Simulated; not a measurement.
The molecule Li2, closed-shell singlet (the spin of the measured ground state).

D_e counts from the fitted minimum to each atom's lowest state at the same level, without counterpoise. The singlet is restricted.

Correlated levels freeze the cores.

Codes used: the program with Gaussian orbitals. Values without a source in brackets are computed.

**Question.** One of these levels gives 0.783 eV for the bond energy D_e. Which?
(A) r2SCAN/def2-TZVPP
(B) CCSD/aug-cc-pVTZ
(C) PBE/def2-TZVPP

**Answer.** A, r2SCAN/def2-TZVPP. The others give 0.858 (PBE/def2-TZVPP), 1.032 (CCSD/aug-cc-pVTZ)

Doubts at one or more of the structures used: a restricted determinant that unrestricted orbitals would lower (CCSD/aug-cc-pVTZ).
